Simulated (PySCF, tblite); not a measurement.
# C3H3ClS: changes of charge, electronic excitations, EPR parameters

Aim: compute the changes of charge, electronic excitations, EPR parameters of C3H3ClS (`CC(Cl)=C=S`).

Programs: tblite 0.8.0 and PySCF 2.14.0, with routines of our own; each step states its level. All values are computed. Atoms count from 0.

### Step 1. The system as given

8 atoms, charge 0, multiplicity 1; geometry from: start built from the parent or by distance geometry.

### Step 2. Optimising the geometry with GFN2-xTB

Job settings and geometry (Å):

```
{"job": {"kind": "relax", "xc": "GFN2-xTB", "basis": "xTB"}, "charge": 0, "multiplicity": 1}
C     -0.966100    -0.337800     0.084300
C      0.259000     0.476400    -0.158700
Cl     0.207900     2.167900    -0.538800
C      1.450100    -0.058400    -0.059200
S      2.927700    -0.764200     0.067800
H     -1.109800    -0.417100     1.191400
H     -0.931100    -1.333000    -0.349400
H     -1.819500     0.285000    -0.286600
```

Launch:

```sh
OMP_NUM_THREADS=1 python redox_run.py task.json out
```

The driver reads the jobs from task.json and runs them one after another.

Standard output:

```text
step      E/eV     max force
  0    -426.64964    3.408
  1    -426.84782    1.947
  2    -426.88110    0.981
  3    -426.89485    0.365
  4    -426.90126    0.202
  5    -426.90521    0.215
  6    -426.90667    0.108
  7    -426.90766    0.077
  8    -426.90828    0.095
  9    -426.90875    0.079
 10    -426.90919    0.069
 11    -426.90970    0.077
 12    -426.91022    0.072
 13    -426.91064    0.058
 14    -426.91094    0.054
 15    -426.91125    0.067
 16    -426.91166    0.088
 17    -426.91209    0.079
 18    -426.91243    0.057
 19    -426.91269    0.064
 20    -426.91302    0.073
 21    -426.91364    0.120
 22    -426.91466    0.158
 23    -426.91590    0.145
 24    -426.91685    0.084
 25    -426.91734    0.063
 26    -426.91776    0.082
 27    -426.91849    0.125
 28    -426.91935    0.134
 29    -426.92009    0.096
 30    -426.92069    0.090
 31    -426.92149    0.159
 32    -426.92268    0.216
 33    -426.92472    0.209
 34    -426.92734    0.158
 35    -426.92897    0.116
 36    -426.92996    0.173
 37    -426.93146    0.129
 38    -426.93379    0.117
 39    -426.93563    0.106
 40    -426.93707    0.141
 41    -426.93856    0.154
 42    -426.94101    0.138
 43    -426.94248    0.205
 44    -426.94332    0.203
 45    -426.94579    0.088
 46    -426.94640    0.050
 47    -426.94690    0.057
 48    -426.94708    0.053
 49    -426.94750    0.056
 50    -426.94783    0.059
 51    -426.94806    0.051
 52    -426.94820    0.024
 53    -426.94826    0.018
 54    -426.94828    0.016
 55    -426.94830    0.007
```

Hardware: 1 thread of Arm Neoverse N1, shared host.

Along the way: (not every step is listed)

| step | energy from step 0 (eV) | largest force (eV/Å) |
| --- | --- | --- |
| 0 | 0.0000 | 3.4081 |
| 1 | -0.1982 | 1.9465 |
| 2 | -0.2315 | 0.9808 |
| 3 | -0.2452 | 0.3650 |
| 4 | -0.2516 | 0.2016 |
| 5 | -0.2556 | 0.2154 |
| 6 | -0.2570 | 0.1082 |
| 7 | -0.2580 | 0.0768 |
| 8 | -0.2586 | 0.0948 |
| 12 | -0.2606 | 0.0723 |
| 16 | -0.2620 | 0.0880 |
| 20 | -0.2634 | 0.0735 |
| 24 | -0.2672 | 0.0840 |
| 28 | -0.2697 | 0.1340 |
| 32 | -0.2730 | 0.2158 |
| 36 | -0.2803 | 0.1732 |
| 40 | -0.2874 | 0.1409 |
| 44 | -0.2937 | 0.2035 |
| 48 | -0.2974 | 0.0525 |
| 50 | -0.2982 | 0.0589 |
| 51 | -0.2984 | 0.0506 |
| 52 | -0.2986 | 0.0242 |
| 53 | -0.2986 | 0.0183 |
| 54 | -0.2986 | 0.0159 |
| 55 | -0.2987 | 0.0071 |

Close pairs (by a distance rule), those that changed most:

```
  bond  before (Å)  after (Å)  change (Å)
 C3–S4       1.642      1.558      -0.084
 C0–H7       1.120      1.089      -0.031
 C0–H5       1.119      1.089      -0.030
C1–Cl2       1.734      1.755      +0.021
 C1–C3       1.309      1.301      -0.008
 C0–C1       1.491      1.494      +0.003
 C0–H6       1.086      1.087      +0.001
```

The end geometry stands in the next job.

### Step 3. Infrared spectrum with GFN2-xTB

Job settings and geometry (Å):

```
{"job": {"kind": "ir", "xc": "GFN2-xTB", "basis": "xTB"}, "charge": 0, "multiplicity": 1}
C     -0.984490    -0.299147     0.098232
C      0.314042     0.426729    -0.043297
Cl     0.213306     2.179156    -0.057154
C      1.493406    -0.111276    -0.156585
S      2.908505    -0.749760    -0.291512
H     -1.471015    -0.012318     1.029249
H     -0.809584    -1.371654     0.100128
H     -1.646056    -0.042904    -0.728193
```

Standard output:

```text
mode    cm-1     km/mol
  1      97.0      0.63
  2     131.3      0.15
  3     225.6      0.03
  4     262.2      0.09
  5     309.9      2.30
  6     459.0      1.05
  7     567.0      0.05
  8     849.7      0.45
  9    1024.1      1.40
 10    1059.2     29.10
 11    1157.3     43.26
 12    1384.4      8.31
 13    1450.9     10.98
 14    1462.2      4.15
 15    1883.7    169.71
 16    3006.6      5.45
 17    3018.9     10.80
 18    3049.2      8.47
ZPE 127.991  H(298)-E 146.885  G(298)-E 46.893 kJ/mol  S 335.37 J/(mol K)
```

Which atoms move in the most intense modes:

| cm⁻¹ | km/mol | atoms |
| --- | --- | --- |
| 1059 | 29.1 | H6 38 %, C1 29 %, C0 21 % |
| 1157 | 43.3 | C1 43 %, C0 19 %, C3 16 %, S4 11 % |
| 1384 | 8.3 | H6 27 %, H7 27 %, H5 27 %, C0 19 % |
| 1451 | 11.0 | H6 52 %, H7 22 %, H5 21 % |
| 1884 | 169.7 | C3 64 %, C1 33 % |
| 3007 | 5.5 | H7 56 %, H5 36 % |
| 3019 | 10.8 | H5 58 %, H7 38 % |
| 3049 | 8.5 | H6 93 % |

### Step 4. Single point (C3H3ClS): M06-2X/ma-def2-TZVP

Geometry: GFN2-xTB.

Settings changed since step 3:

```diff
@@ -1,2 +1,2 @@
-{"job": {"kind": "ir", "xc": "GFN2-xTB", "basis": "xTB"}, "charge": 0, "multiplicity": 1}
+{"job": {"kind": "sp", "xc": "M06-2X", "basis": "ma-def2-TZVP", "grid": 3}, "charge": 0, "multiplicity": 1}
 C     -0.984490    -0.299147     0.098232
```

Standard output:

```text
coarse grid: 35592 points
cycle   1  E = -974.4155123233  dE =  8.200e-01  |g| = 3.277e-01  |ddm| = 2.649e+00
cycle   2  E = -974.3933854125  dE =  2.213e-02  |g| = 4.596e-01  |ddm| = 8.883e-01
cycle   3  E = -974.4460717442  dE = -5.269e-02  |g| = 6.501e-02  |ddm| = 4.270e-01
cycle   4  E = -974.4471304022  dE = -1.059e-03  |g| = 3.029e-02  |ddm| = 1.334e-01
cycle   5  E = -974.4473768522  dE = -2.465e-04  |g| = 3.720e-03  |ddm| = 4.290e-02
cycle   6  E = -974.4473849289  dE = -8.077e-06  |g| = 1.430e-03  |ddm| = 1.176e-02
final grid: 109544 points
cycle   7  E = -974.4484345090  dE = -1.039e-05  |g| = 3.063e-03  |ddm| = 4.098e-02
cycle   8  E = -974.4484339836  dE =  5.254e-07  |g| = 3.203e-03  |ddm| = 6.925e-03
cycle   9  E = -974.4484360643  dE = -2.081e-06  |g| = 8.733e-04  |ddm| = 3.687e-03
cycle  10  E = -974.4484362861  dE = -2.218e-07  |g| = 1.826e-04  |ddm| = 1.295e-03
cycle  11  E = -974.4484362993  dE = -1.320e-08  |g| = 9.754e-05  |ddm| = 5.287e-04
cycle  12  E = -974.4484363020  dE = -2.670e-09  |g| = 2.615e-05  |ddm| = 1.617e-04
converged SCF energy = -974.4484363020
```

Run time: 36 s. Hardware: 1 thread of Arm Neoverse N1, shared host.

Orbitals, density, ELF and potential are computed afterwards from the orbital file.

Frontier orbitals at M06-2X/ma-def2-TZVP, with the share of their density that lies nearest to each atom:

| orbital | energy (eV) | lies on |
| --- | --- | --- |
| HOMO | -7.47 | S4 44 %; C1 26 %; Cl2 12 % |
| LUMO | -1.92 | S4 41 %; C3 38 %; Cl2 11 % |

ELF in a plane through or near 6 of the atoms.

Ten even steps from '0' (0.00) to '9' (1.00):
```
0000000000000000000000000000
0000000000000000000000000000
0000000000000000000000000000
0000000000000000000000000000
0000000100000014410000000000
0000134432100279982000000000
0002578765410499993000000000
0014773477620289982000000000
0025837378741158753100000000
0025862285556583855300000000
0013677785282168465300000000
0000245654453253111100000000
0000012210037873000000000000
0000000000365247510000000000
0000000003893648861000000000
0000000014787358751000000000
0000000001466555310000000000
0000000000112111000000000000
0000000000000000000000000000
0000000000000000000000000000
```
The map spans 11.1 Å across and 9.6 Å up, centred on the molecule. Atoms in the plane (x, y in Å): C0 (1.0, 0.3), C1 (-0.3, -0.4), Cl2 (-0.2, -2.2), C3 (-1.5, 0.1), S4 (-2.9, 0.7), H6 (0.8, 1.4).

log10 of the density (e/Å³) in the same plane.

Ten even steps from '0' (-4.0) to '9' (2.2):
```
0000000000000000000000000000
0000000000000000000000000000
0000000000000000000000000000
0000011111000011110000000000
0011223322211223321100000000
0122334433322334432210000000
0133455554433456654321000000
1234566665544456654421000000
1234569866655556665432100000
1234567667866666865532100000
1233456666777766665432100000
0122344455566665544332100000
0012233344456665443321000000
0001122233466766543210000000
0000001234567986543210000000
0000000233466666542210000000
0000000123345554432100000000
0000000012334443321000000000
0000000001122222110000000000
0000000000001110000000000000
```
The map spans 11.1 Å across and 9.6 Å up, centred on the molecule. Atoms in the plane (x, y in Å): C0 (1.0, 0.3), C1 (-0.3, -0.4), Cl2 (-0.2, -2.2), C3 (-1.5, 0.1), S4 (-2.9, 0.7), H6 (0.8, 1.4).

On the surface of density 0.002 e/bohr³ the electrostatic potential runs from -0.46 V near S4 to 1.06 V near H6.

### Step 5. Single point (C3H3ClS+ (doublet)): M06-2X/ma-def2-TZVP

Geometry: GFN2-xTB, that of another charge or spin state.

Settings changed since step 4:

```diff
@@ -1,2 +1,2 @@
-{"job": {"kind": "sp", "xc": "M06-2X", "basis": "ma-def2-TZVP", "grid": 3}, "charge": 0, "multiplicity": 1}
+{"job": {"kind": "sp", "xc": "M06-2X", "basis": "ma-def2-TZVP", "grid": 3}, "charge": 1, "multiplicity": 2}
 C     -0.984490    -0.299147     0.098232
```

Standard output:

```text
final grid: 109544 points
cycle   1  E = -974.1141910678  dE = -1.178e-02  |g| = 1.903e-01  |ddm| = 7.031e-01
cycle   2  E = -974.0951503714  dE =  1.904e-02  |g| = 2.693e-01  |ddm| = 4.367e-01
cycle   3  E = -974.1320259579  dE = -3.688e-02  |g| = 5.149e-02  |ddm| = 2.264e-01
cycle   4  E = -974.1333956406  dE = -1.370e-03  |g| = 1.049e-02  |ddm| = 5.673e-02
cycle   5  E = -974.1334789965  dE = -8.336e-05  |g| = 4.569e-03  |ddm| = 1.750e-02
cycle   6  E = -974.1335163694  dE = -3.737e-05  |g| = 2.407e-03  |ddm| = 1.369e-02
cycle   7  E = -974.1335311692  dE = -1.480e-05  |g| = 1.318e-03  |ddm| = 8.067e-03
cycle   8  E = -974.1335390645  dE = -7.895e-06  |g| = 6.826e-04  |ddm| = 6.978e-03
cycle   9  E = -974.1335412425  dE = -2.178e-06  |g| = 3.192e-04  |ddm| = 4.026e-03
cycle  10  E = -974.1335417087  dE = -4.662e-07  |g| = 1.527e-04  |ddm| = 1.763e-03
cycle  11  E = -974.1335418220  dE = -1.133e-07  |g| = 8.474e-05  |ddm| = 9.646e-04
cycle  12  E = -974.1335418449  dE = -2.292e-08  |g| = 4.379e-05  |ddm| = 4.906e-04
cycle  13  E = -974.1335418475  dE = -2.668e-09  |g| = 2.812e-05  |ddm| = 1.579e-04
converged SCF energy = -974.1335418475
```

Wall time 76 s (1 thread of Arm Neoverse N1, shared host).

### Step 6. Optimising the geometry with GFN2-xTB

This step treats C₃H₃ClS+ (doublet), labelled `C[C](Cl)C#[S+]` (the label fixes atoms and charge, not where charge and spin sit).

Job settings and geometry (Å):

```
{"job": {"kind": "relax", "xc": "GFN2-xTB", "basis": "xTB"}, "charge": 1, "multiplicity": 2}
C     -0.968200    -0.305300     0.093000
C      0.303300     0.435400    -0.066300
Cl     0.230800     2.171500    -0.054000
C      1.490900    -0.096700    -0.177200
S      2.905300    -0.753600    -0.280200
H     -1.482000    -0.014000     1.020500
H     -0.809200    -1.365800     0.089100
H     -1.634600    -0.033900    -0.723200
```

Standard output:

```text
step      E/eV     max force
  0    -413.99065    3.065
  1    -413.99705    3.346
  2    -414.05481    0.309
  3    -414.05682    0.148
  4    -414.05816    0.116
  5    -414.05877    0.092
  6    -414.05928    0.051
  7    -414.05949    0.045
  8    -414.05968    0.047
  9    -414.05989    0.058
 10    -414.06008    0.047
 11    -414.06019    0.025
 12    -414.06024    0.024
 13    -414.06030    0.030
 14    -414.06036    0.041
 15    -414.06044    0.037
 16    -414.06051    0.026
 17    -414.06056    0.024
 18    -414.06061    0.023
 19    -414.06065    0.029
 20    -414.06069    0.023
 21    -414.06073    0.020
 22    -414.06076    0.015
 23    -414.06078    0.012
 24    -414.06079    0.010
 25    -414.06080    0.012
 26    -414.06081    0.013
 27    -414.06082    0.010
 28    -414.06083    0.005
```

Relaxation path:

```
step  energy from step 0 (eV)  largest force (eV/Å)
   0                   0.0000                3.0649
   1                  -0.0064                3.3465
   2                  -0.0642                0.3090
   3                  -0.0662                0.1483
   4                  -0.0675                0.1160
   5                  -0.0681                0.0924
   6                  -0.0686                0.0510
   7                  -0.0688                0.0447
   8                  -0.0690                0.0472
   9                  -0.0692                0.0577
  10                  -0.0694                0.0469
  11                  -0.0695                0.0253
  12                  -0.0696                0.0238
  13                  -0.0696                0.0298
  14                  -0.0697                0.0410
  15                  -0.0698                0.0374
  16                  -0.0699                0.0256
  17                  -0.0699                0.0237
  18                  -0.0700                0.0234
  19                  -0.0700                0.0286
  20                  -0.0700                0.0230
  21                  -0.0701                0.0202
  22                  -0.0701                0.0146
  23                  -0.0701                0.0120
  24                  -0.0701                0.0103
  25                  -0.0701                0.0122
  26                  -0.0702                0.0132
  27                  -0.0702                0.0100
  28                  -0.0702                0.0051
```

Distances of close pairs at the start and the end, largest changes first:

```csv
bond,before (Å),after (Å),change (Å)
C1–C3,1.306,1.343,+0.037
C1–Cl2,1.738,1.705,-0.033
C3–S4,1.563,1.532,-0.031
C0–H6,1.072,1.087,+0.014
C0–H5,1.100,1.093,-0.007
C0–H7,1.088,1.093,+0.005
C0–C1,1.480,1.476,-0.004
```

The end geometry stands in the next job.

### Step 7. Vibrational analysis with GFN2-xTB

Job settings and geometry (Å):

```
{"job": {"kind": "ir", "xc": "GFN2-xTB", "basis": "xTB"}, "charge": 1, "multiplicity": 2}
C     -0.958910    -0.297631     0.087919
C      0.291880     0.474744    -0.045927
Cl     0.224905     2.177986    -0.061599
C      1.496857    -0.107842    -0.159280
S      2.869307    -0.775370    -0.289493
H     -1.472217    -0.021528     1.012050
H     -0.773032    -1.368313     0.083959
H     -1.642561    -0.044395    -0.725892
```

Standard output:

```text
mode    cm-1     km/mol
  1      93.9      4.32
  2     103.6      0.64
  3     213.2      1.20
  4     280.7      1.59
  5     437.7      1.94
  6     474.0      1.03
  7     591.5      1.08
  8     856.9      5.23
  9     956.7      9.17
 10    1078.1     27.40
 11    1154.8     55.71
 12    1339.2    115.96
 13    1376.4     34.07
 14    1406.6     23.40
 15    1703.4      7.35
 16    2969.5     20.65
 17    2993.6     72.97
 18    3061.4      5.82
ZPE 126.154  H(298)-E 144.796  G(298)-E 43.506 kJ/mol  S 339.73 J/(mol K)
```

The strongest bands and the atoms that carry them (share of the mass-weighted mode):

```
cm⁻¹  km/mol                               atoms
 957     9.2  H7 33 %, H5 33 %, C0 18 %, C1 10 %
1078    27.4           C1 36 %, H6 31 %, C0 19 %
1155    55.7                    C1 51 %, C0 21 %
1339   116.0           H5 41 %, H7 41 %, C0 11 %
1376    34.1           H6 54 %, H7 21 %, H5 20 %
1407    23.4  H6 35 %, H5 26 %, H7 26 %, C0 11 %
2970    20.6                    H7 46 %, H5 45 %
2994    73.0                    H5 48 %, H7 47 %
```

[end of part 1 of 3]
